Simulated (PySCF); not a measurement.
# CH8BN: core binding energies at several levels of theory, part 2 of 2

PySCF 2.14.0. Atoms count from 0. Earlier steps stand in the parts before.

## 8. Core holes by ΔSCF: SCAN, X2C

The job: settings as JSON, then the geometry in Å.

```
{"job": {"kind": "xps", "basis": "pcX-1"}, "charge": 0, "multiplicity": 1}
B      1.161574     0.506568    -0.192528
N      0.005197    -0.624436    -0.010913
C     -1.350514    -0.093681     0.157021
H      2.210480    -0.114747    -0.317656
H      0.852477     1.135462    -1.199162
H      1.123706     1.185377     0.828176
H      0.258527    -1.203697     0.791006
H      0.043299    -1.241206    -0.823896
H     -2.096128    -0.894416     0.273565
H     -1.361361     0.558560     1.039269
H     -1.594394     0.519640    -0.719369
```

Level: delta-SCF UKS SCAN, pcX-1 on the ionised atom, pcseg-1 elsewhere, spin-free X2C.

Log:

```text
ground state, core basis on atom 0 (B), 92 functions
  cycle   1  E = -122.41719940  |g| = 4.01e-01
  cycle   2  E = -122.41792049  |g| = 4.09e-01
  cycle   3  E = -122.47267635  |g| = 4.41e-02
  cycle   4  E = -122.47302445  |g| = 2.32e-02
  cycle   5  E = -122.47312291  |g| = 7.48e-03
  cycle   6  E = -122.47313310  |g| = 2.00e-03
  cycle   7  E = -122.47313336  |g| = 7.94e-04
  cycle   8  E = -122.47313285  |g| = 4.39e-05
  E(ground) = -122.47968927 Eh
hole in B 1s of atom 0
  cycle   1  E = -114.94695703  |g| = 1.16e+00
  cycle   2  E = -114.55540257  |g| = 1.32e+00
  cycle   3  E = -115.32227510  |g| = 2.45e-01
  cycle   4  E = -115.34596475  |g| = 1.33e-01
  cycle   5  E = -115.35353347  |g| = 2.38e-02
  cycle   6  E = -115.35373775  |g| = 8.08e-03
  cycle   7  E = -115.35376741  |g| = 5.30e-03
  cycle   8  E = -115.35378407  |g| = 1.41e-03
  cycle   9  E = -115.35378671  |g| = 5.97e-04
  cycle  10  E = -115.35378715  |g| = 1.42e-04
  E(ion) = -115.36158997 Eh   <S^2> = 0.7709   hole on atom = 1.000   binding energy = 193.693 eV
ground state, core basis on atom 1 (N), 92 functions
  cycle   1  E = -122.47386497  |g| = 3.68e-02
  cycle   2  E = -122.47356226  |g| = 5.15e-02
  cycle   3  E = -122.47407247  |g| = 3.80e-03
  cycle   4  E = -122.47407501  |g| = 1.33e-03
  cycle   5  E = -122.47407593  |g| = 1.61e-04
  E(ground) = -122.47736119 Eh
hole in N 1s of atom 1
  cycle   1  E = -106.80905104  |g| = 1.85e+00
  cycle   2  E = -106.18557920  |g| = 2.04e+00
  cycle   3  E = -107.44142820  |g| = 3.84e-01
  cycle   4  E = -107.48837091  |g| = 5.36e-02
  cycle   5  E = -107.48945692  |g| = 1.78e-02
  cycle   6  E = -107.48960777  |g| = 6.22e-03
  cycle   7  E = -107.48963001  |g| = 1.56e-03
  cycle   8  E = -107.48963136  |g| = 7.81e-04
  cycle   9  E = -107.48963189  |g| = 2.11e-04
  E(ion) = -107.49292731 Eh   <S^2> = 0.7655   hole on atom = 1.000   binding energy = 407.747 eV
ground state, core basis on atom 2 (C), 92 functions
  cycle   1  E = -122.47217866  |g| = 4.58e-02
  cycle   2  E = -122.47172006  |g| = 6.38e-02
  cycle   3  E = -122.47259742  |g| = 3.83e-03
  cycle   4  E = -122.47259630  |g| = 3.39e-03
  cycle   5  E = -122.47260036  |g| = 2.16e-04
  E(ground) = -122.47746119 Eh
hole in C 1s of atom 2
  cycle   1  E = -111.17493789  |g| = 1.50e+00
  cycle   2  E = -109.33622181  |g| = 2.28e+00
  cycle   3  E = -111.55029889  |g| = 5.72e-01
  cycle   4  E = -111.68225564  |g| = 2.97e-01
  cycle   5  E = -111.71464298  |g| = 1.02e-01
  cycle   6  E = -111.71871223  |g| = 2.38e-02
  cycle   7  E = -111.71906187  |g| = 4.59e-03
  cycle   8  E = -111.71908161  |g| = 1.83e-03
  cycle   9  E = -111.71908642  |g| = 8.39e-04
  cycle  10  E = -111.71908678  |g| = 2.02e-04
  E(ion) = -111.72330365 Eh   <S^2> = 0.7701   hole on atom = 1.000   binding energy = 292.636 eV
```

It took 9.5 s on 1 thread of Arm Neoverse V2, shared host; peak memory 0.44 GiB.

The holes in one table. −ε is the ground-state orbital energy:

```csv
hole,stands for,environment,ΔSCF (eV),−ε (eV),⟨S²⟩
B1s on B0,B0,"boron bonded to N, 3 H",193.69,177.8,0.771
N1s on N1,N1,donor nitrogen of a Lewis adduct,407.75,388.1,0.766
C1s on C2,C2,methyl carbon bonded to N,292.64,275.1,0.770
```

## 9. Core holes by ΔSCF: SCAN, X2C

Same as in step 8 but for these lines:

```diff
@@ -1,2 +1,2 @@
-{"job": {"kind": "xps", "basis": "pcX-1"}, "charge": 0, "multiplicity": 1}
+{"job": {"kind": "xps", "basis": "def2-TZVP"}, "charge": 0, "multiplicity": 1}
 B      1.161574     0.506568    -0.192528
```

Method: delta-SCF UKS SCAN, def2-TZVP on the ionised atom, pcseg-1 elsewhere, spin-free X2C.

Log:

```text
ground state, core basis on atom 0 (B), 99 functions
  cycle   1  E = -122.42642830  |g| = 4.10e-01
  cycle   2  E = -122.42375137  |g| = 4.31e-01
  cycle   3  E = -122.48495767  |g| = 4.00e-02
  cycle   4  E = -122.48527567  |g| = 2.60e-02
  cycle   5  E = -122.48542128  |g| = 6.34e-03
  cycle   6  E = -122.48542969  |g| = 1.04e-03
  cycle   7  E = -122.48542996  |g| = 5.09e-04
  cycle   8  E = -122.48542982  |g| = 7.37e-05
  E(ground) = -122.49188069 Eh
hole in B 1s of atom 0
  cycle   1  E = -114.95448764  |g| = 1.14e+00
  cycle   2  E = -114.60956197  |g| = 1.19e+00
  cycle   3  E = -115.30955956  |g| = 2.72e-01
  cycle   4  E = -115.34415087  |g| = 1.21e-01
  cycle   5  E = -115.35047467  |g| = 2.35e-02
  cycle   6  E = -115.35070492  |g| = 7.14e-03
  cycle   7  E = -115.35073472  |g| = 4.15e-03
  cycle   8  E = -115.35074915  |g| = 1.39e-03
  cycle   9  E = -115.35075124  |g| = 6.54e-04
  cycle  10  E = -115.35075217  |g| = 1.11e-04
  E(ion) = -115.35910690 Eh   <S^2> = 0.7679   hole on atom = 1.000   binding energy = 194.093 eV
ground state, core basis on atom 1 (N), 99 functions
  cycle   1  E = -122.50304698  |g| = 1.32e-02
  cycle   2  E = -122.50305058  |g| = 1.07e-02
  cycle   3  E = -122.50307512  |g| = 3.78e-03
  cycle   4  E = -122.50307710  |g| = 1.14e-03
  cycle   5  E = -122.50307769  |g| = 2.98e-04
  E(ground) = -122.50683447 Eh
hole in N 1s of atom 1
  cycle   1  E = -106.83826941  |g| = 1.80e+00
  cycle   2  E = -106.23788635  |g| = 1.89e+00
  cycle   3  E = -107.43733595  |g| = 4.31e-01
  cycle   4  E = -107.50329733  |g| = 4.92e-02
  cycle   5  E = -107.50432362  |g| = 1.59e-02
  cycle   6  E = -107.50445362  |g| = 5.03e-03
  cycle   7  E = -107.50446905  |g| = 1.78e-03
  cycle   8  E = -107.50447125  |g| = 6.85e-04
  cycle   9  E = -107.50447208  |g| = 2.48e-04
  E(ion) = -107.50767370 Eh   <S^2> = 0.7647   hole on atom = 1.000   binding energy = 408.148 eV
ground state, core basis on atom 2 (C), 99 functions
  cycle   1  E = -122.49236147  |g| = 1.36e-02
  cycle   2  E = -122.49235423  |g| = 1.28e-02
  cycle   3  E = -122.49239284  |g| = 2.87e-03
  cycle   4  E = -122.49239349  |g| = 5.55e-04
  cycle   5  E = -122.49239491  |g| = 2.40e-04
  E(ground) = -122.49775702 Eh
hole in C 1s of atom 2
  cycle   1  E = -111.19425622  |g| = 1.46e+00
  cycle   2  E = -109.36681136  |g| = 2.15e+00
  cycle   3  E = -111.54132868  |g| = 5.90e-01
  cycle   4  E = -111.68938279  |g| = 2.94e-01
  cycle   5  E = -111.72120078  |g| = 1.03e-01
  cycle   6  E = -111.72541438  |g| = 2.60e-02
  cycle   7  E = -111.72583159  |g| = 4.76e-03
  cycle   8  E = -111.72585339  |g| = 2.16e-03
  cycle   9  E = -111.72585948  |g| = 9.43e-04
  cycle  10  E = -111.72586027  |g| = 2.22e-04
  E(ion) = -111.73017491 Eh   <S^2> = 0.7691   hole on atom = 1.000   binding energy = 293.001 eV
```

Wall time 12 s (1 thread of Arm Neoverse V2, shared host); peak memory 0.44 GiB.

Binding energies by hole, beside the orbital energy of the ground state; the difference holds orbital relaxation and, for a density functional, its self-interaction error:

```csv
hole,stands for,environment,ΔSCF (eV),−ε (eV),⟨S²⟩
B1s on B0,B0,"boron bonded to N, 3 H",194.09,178.0,0.768
N1s on N1,N1,donor nitrogen of a Lewis adduct,408.15,388.1,0.765
C1s on C2,C2,methyl carbon bonded to N,293.00,275.1,0.769
```

## 10. X-ray photoelectron lines: SCAN, non-relativistic

Same as in step 9 but for these lines:

```diff
@@ -1,2 +1,2 @@
-{"job": {"kind": "xps", "basis": "def2-TZVP"}, "charge": 0, "multiplicity": 1}
+{"job": {"kind": "xps", "x2c": false}, "charge": 0, "multiplicity": 1}
 B      1.161574     0.506568    -0.192528
```

Method: delta-SCF UKS SCAN, pcX-2 on the ionised atom, pcseg-1 elsewhere, non-relativistic.

Log:

```text
ground state, core basis on atom 0 (B), 113 functions
  cycle   1  E = -122.37790524  |g| = 4.09e-01
  cycle   2  E = -122.37670565  |g| = 4.22e-01
  cycle   3  E = -122.43552728  |g| = 4.84e-02
  cycle   4  E = -122.43590615  |g| = 2.46e-02
  cycle   5  E = -122.43600543  |g| = 9.45e-03
  cycle   6  E = -122.43602196  |g| = 2.40e-03
  cycle   7  E = -122.43602306  |g| = 7.26e-04
  cycle   8  E = -122.43602350  |g| = 8.53e-05
  E(ground) = -122.44273645 Eh
hole in B 1s of atom 0
  cycle   1  E = -114.90828095  |g| = 1.17e+00
  cycle   2  E = -114.49387033  |g| = 1.35e+00
  cycle   3  E = -115.28732444  |g| = 2.46e-01
  cycle   4  E = -115.31011259  |g| = 1.34e-01
  cycle   5  E = -115.31788620  |g| = 2.44e-02
  cycle   6  E = -115.31810231  |g| = 8.18e-03
  cycle   7  E = -115.31813262  |g| = 5.07e-03
  cycle   8  E = -115.31814760  |g| = 1.42e-03
  cycle   9  E = -115.31814990  |g| = 6.22e-04
  cycle  10  E = -115.31815018  |g| = 1.54e-04
  E(ion) = -115.32580405 Eh   <S^2> = 0.7715   hole on atom = 1.000   binding energy = 193.662 eV
ground state, core basis on atom 1 (N), 113 functions
  cycle   1  E = -122.45538983  |g| = 4.54e-02
  cycle   2  E = -122.45539169  |g| = 1.20e-02
  cycle   3  E = -122.45538590  |g| = 1.29e-02
  cycle   4  E = -122.45542569  |g| = 1.71e-03
  cycle   5  E = -122.45542563  |g| = 3.51e-04
  E(ground) = -122.45871528 Eh
hole in N 1s of atom 1
  cycle   1  E = -106.79632020  |g| = 1.85e+00
  cycle   2  E = -106.15348437  |g| = 2.08e+00
  cycle   3  E = -107.43570025  |g| = 3.75e-01
  cycle   4  E = -107.48018242  |g| = 5.78e-02
  cycle   5  E = -107.48142425  |g| = 1.73e-02
  cycle   6  E = -107.48156119  |g| = 6.70e-03
  cycle   7  E = -107.48158639  |g| = 1.89e-03
  cycle   8  E = -107.48158873  |g| = 8.14e-04
  cycle   9  E = -107.48158917  |g| = 2.67e-04
  E(ion) = -107.48460065 Eh   <S^2> = 0.7661   hole on atom = 1.000   binding energy = 407.466 eV
ground state, core basis on atom 2 (C), 113 functions
  cycle   1  E = -122.44385570  |g| = 3.84e-02
  cycle   2  E = -122.44384387  |g| = 1.37e-02
  cycle   3  E = -122.44384583  |g| = 1.34e-02
  cycle   4  E = -122.44388803  |g| = 9.42e-04
  cycle   5  E = -122.44388796  |g| = 2.65e-04
  E(ground) = -122.44885723 Eh
hole in C 1s of atom 2
  cycle   1  E = -111.14749866  |g| = 1.50e+00
  cycle   2  E = -109.24180197  |g| = 2.32e+00
  cycle   3  E = -111.53202104  |g| = 5.59e-01
  cycle   4  E = -111.65704688  |g| = 2.99e-01
  cycle   5  E = -111.69030964  |g| = 1.03e-01
  cycle   6  E = -111.69434162  |g| = 2.41e-02
  cycle   7  E = -111.69468982  |g| = 5.98e-03
  cycle   8  E = -111.69471947  |g| = 2.17e-03
  cycle   9  E = -111.69472520  |g| = 1.10e-03
  cycle  10  E = -111.69472626  |g| = 2.33e-04
  E(ion) = -111.69894867 Eh   <S^2> = 0.7707   hole on atom = 1.000   binding energy = 292.520 eV
```

Wall time 12 s (1 thread of Arm Neoverse V2, shared host); peak memory 0.44 GiB.

Binding energies by hole, beside the orbital energy of the ground state; the difference holds orbital relaxation and, for a density functional, its self-interaction error:

```csv
hole,stands for,environment,ΔSCF (eV),−ε (eV),⟨S²⟩
B1s on B0,B0,"boron bonded to N, 3 H",193.66,177.9,0.771
N1s on N1,N1,donor nitrogen of a Lewis adduct,407.47,388.0,0.766
C1s on C2,C2,methyl carbon bonded to N,292.52,275.1,0.771
```

## 11. Outcome

This closing draws on all 2 parts.

```
                                          quantity                  value
                                       point group                     Cs
              rotational constants (main isotopes)  28.35, 8.35, 7.40 GHz
                  B1s binding energies, SCAN/pcX-2           B0 193.71 eV
                  N1s binding energies, SCAN/pcX-2           N1 407.68 eV
                  C1s binding energies, SCAN/pcX-2           C2 292.62 eV
                 B1s binding energies, B3LYP/pcX-2           B0 194.01 eV
                 N1s binding energies, B3LYP/pcX-2           N1 407.59 eV
                 C1s binding energies, B3LYP/pcX-2           C2 292.73 eV
                  B1s binding energies, PBE0/pcX-2           B0 193.28 eV
                  N1s binding energies, PBE0/pcX-2           N1 407.16 eV
                  C1s binding energies, PBE0/pcX-2           C2 292.14 eV
                   B1s binding energies, PBE/pcX-2           B0 192.97 eV
                   N1s binding energies, PBE/pcX-2           N1 406.82 eV
                   C1s binding energies, PBE/pcX-2           C2 291.72 eV
                    B1s binding energies, HF/pcX-2           B0 193.62 eV
                    N1s binding energies, HF/pcX-2           N1 407.26 eV
                    C1s binding energies, HF/pcX-2           C2 292.62 eV
                  B1s binding energies, SCAN/pcX-1           B0 193.69 eV
                  N1s binding energies, SCAN/pcX-1           N1 407.75 eV
                  C1s binding energies, SCAN/pcX-1           C2 292.64 eV
              B1s binding energies, SCAN/def2-TZVP           B0 194.09 eV
              N1s binding energies, SCAN/def2-TZVP           N1 408.15 eV
              C1s binding energies, SCAN/def2-TZVP           C2 293.00 eV
B1s binding energies, SCAN/pcX-2, non-relativistic           B0 193.66 eV
N1s binding energies, SCAN/pcX-2, non-relativistic           N1 407.47 eV
C1s binding energies, SCAN/pcX-2, non-relativistic           C2 292.52 eV
```

Relaxing lowered the energy by 0.073 eV in 4 steps; the close pair that moved most is B0–H3, from 1.189 to 1.226 Å. No frequency check was run at this level, so the end point may be a saddle.
